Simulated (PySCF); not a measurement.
# One shape, several levels: doublet CHClO+

Wanted: a comparison of 6 runs (U-r2SCAN/STO-3G, U-wB97X-V/STO-3G, UM06-2X/STO-3G, UPBE0/STO-3G, UCCSDT/STO-3G, UCISD/STO-3G) of doublet CHClO+. Input form: a Python script.

Program for the calculation: PySCF 2.14.0.

12 further runs of the same task are left out: 6 that didn't finish, 6 set aside as unsound or not needed.

## 1. The system as given

The species is CHClO+ (4 atoms), meant as a doublet with charge +1. SMILES of the parent species: `O=CCl`. Geometry: relaxed at GFN2-xTB. That shape belongs to the parent species and isn't relaxed for this state.

Bond lengths: O1–C2 1.180 Å, C2–Cl3 1.737 Å, C2–H4 1.096 Å. Angles: O1–C2–Cl3 123.2°, O1–C2–H4 126.3°, Cl3–C2–H4 110.5°.

## 2. A single-point energy at U-r2SCAN/STO-3G (run 1)

The input, mol.xyz:

```xyz
4
CHClO
O     -0.923480     0.247020     0.870470
C     -0.159410     0.075880    -0.012440
Cl     1.389520    -0.680720     0.203440
H     -0.306630     0.357830    -1.061480
```

The input, run.py:

```python
from pyscf import gto, dft

system = gto.M(
    atom='mol.xyz',
    max_memory=1860,
    verbose=3,
    spin=1,
    basis='sto-3g',
    charge=1,
)

calc0 = dft.UKS(system, xc='r2scan')
calc0.grids.level = 5
calc0.conv_tol = 1e-10
calc0.kernel()
if not calc0.converged:
    calc0 = calc0.newton().run(calc0.mo_coeff, calc0.mo_occ)

e_tot = calc0.e_tot
print('E = %.10f Eh' % e_tot)
```

On the command line:

```bash
$ OMP_NUM_THREADS=1 python run.py
```

What it wrote:

```text
converged SCF energy = -567.158393448266  <S^2> = 0.76013611  2S+1 = 2.0101106
E = -567.1583934483 Eh
```

It took 7.2 s on 1 thread of Arm Neoverse V1, shared host; peak memory 0.22 GiB.

## 3. The energy at U-wB97X-V/STO-3G (run 2)

The input, run.py:

```python
from pyscf import gto, dft

mol = gto.M(
    atom='''
O     -0.923480     0.247020     0.870470
C     -0.159410     0.075880    -0.012440
Cl     1.389520    -0.680720     0.203440
H     -0.306630     0.357830    -1.061480
''',
    basis='sto-3g',
    spin=1,
    verbose=3,
    max_memory=1860,
    charge=1,
)

mf = dft.UKS(mol)
mf.xc = 'wb97x-v'
mf.nlcgrids.level = 1
mf.grids.level = 5
mf.conv_tol = 1e-10
mf.kernel()
if not mf.converged:
    mf = mf.newton().run(mf.mo_coeff, mf.mo_occ)

etot = mf.e_tot
print('E(%s) = %.9f' % ('WB97X-V', etot))
```

On the command line:

```bash
$ OMP_NUM_THREADS=1 python run.py
```

What it wrote:

```text
WARN: HOMO -0.331830179864516 >= LUMO -0.331830179864518

converged SCF energy = -567.132358602272  <S^2> = 0.76243971  2S+1 = 2.0124013
E(WB97X-V) = -567.132358602
```

Wall time 24 s (1 thread of Arm Neoverse V1, shared host); peak memory 0.21 GiB.

Run 3 isn't shown in full; the table further down has it.

## 4. The energy at UPBE0/STO-3G (run 4)

The input, geometry.xyz:

```xyz
4

O     -0.923480     0.247020     0.870470
C     -0.159410     0.075880    -0.012440
Cl     1.389520    -0.680720     0.203440
H     -0.306630     0.357830    -1.061480
```

The input, run.py:

```python
from pyscf import gto, dft

molecule = gto.M(
    atom='geometry.xyz',
    verbose=3,
    max_memory=1860,
    basis='sto-3g',
    spin=1,
    charge=1,
)

mf = dft.UKS(molecule)
mf.xc = 'pbe0'
mf.grids.level = 5
mf.conv_tol = 1e-10
mf.kernel()
if not mf.converged:
    mf = mf.newton().run(mf.mo_coeff, mf.mo_occ)

etot = mf.e_tot
print('E = %.10f Eh' % etot)
```

On the command line:

```bash
$ OMP_NUM_THREADS=1 python run.py
```

What it wrote:

```text
converged SCF energy = -566.961049955164  <S^2> = 0.76145299  2S+1 = 2.0114204
E = -566.9610499552 Eh
```

Run time: 5.1 s. Hardware: 1 thread of Arm Neoverse V1, shared host; peak memory 0.21 GiB.

Run 5 isn't shown in full; the table further down has it.

## 5. A single-point energy at UCISD/STO-3G (run 6)

The input, input.xyz:

```xyz
4
CHClO
O     -0.923480     0.247020     0.870470
C     -0.159410     0.075880    -0.012440
Cl     1.389520    -0.680720     0.203440
H     -0.306630     0.357830    -1.061480
```

The input, run.py:

```python
from pyscf import gto, scf, ci

system = gto.Mole()
system.atom = 'input.xyz'
system.max_memory = 1860
system.verbose = 3
system.basis = 'sto-3g'
system.spin = 1
system.charge = 1
system.build()

hf = scf.UHF(system)
hf.conv_tol = 1e-10
hf.kernel()
if not hf.converged:
    hf = hf.newton().run(hf.mo_coeff, hf.mo_occ)

cisd = ci.CISD(hf, frozen=7)
cisd.kernel()
etot = cisd.e_tot
print('E(%s) = %.9f' % ('CISD', etot))
```

On the command line:

```bash
$ OMP_NUM_THREADS=1 python run.py
```

What it wrote:

```text
converged SCF energy = -566.054334845987  <S^2> = 0.82477581  2S+1 = 2.0734279
E(UCISD) = -566.1814222271258  E_corr = -0.127087381138528
E(CISD) = -566.181422227
```

Wall time 0.8 s (1 thread of Arm Neoverse V1, shared host); peak memory 0.1 GiB.

## 6. The series

| run | level | nlc grid | integration grid | energy (Eh) | HOMO energy (eV) | LUMO energy (eV) | ⟨S²⟩ | wall time |
| --- | --- | --- | --- | --- | --- | --- | --- | --- |
| 1 | U-r2SCAN/STO-3G | – | 5 | -567.158393 | -15.09 | -14.45 | 0.760 | 7.2 s |
| 2 | U-wB97X-V/STO-3G | 1 | 5 | -567.132359 | -18.75 | -11.12 | 0.762 | 24 s |
| 3 | UM06-2X/STO-3G | – | 5 | -567.212029 | -17.57 | -12.36 | 0.764 | 8.1 s |
| 4 | UPBE0/STO-3G | – | 5 | -566.961050 | -16.30 | -13.40 | 0.761 | 5.1 s |
| 5 | UCCSDT/STO-3G | – | – | -566.194373 | -19.69 | -6.52 | 0.825 | 3.9 s |
| 6 | UCISD/STO-3G | – | – | -566.181422 | -19.69 | -6.52 | 0.825 | 0.8 s |

## 7. Outcome

```
                                                         quantity          value
                                              run 6: total energy  -566.18142 Eh
run 6: HOMO energy (Hartree–Fock orbitals) (highest over α and β)      -19.69 eV
 run 6: LUMO energy (Hartree–Fock orbitals) (lowest over α and β)       -6.52 eV
               run 6: correlation energy (7 core orbitals frozen)     -127.1 mEh
                         run 6: ⟨S²⟩ of the reference determinant          0.825
```

Totals of different functionals can't be ranked against each other. In runs 1, 2, 3, 4, 5, 6 the basis is minimal, so the values are rough. All runs together took 49 s, the longest 24 s.
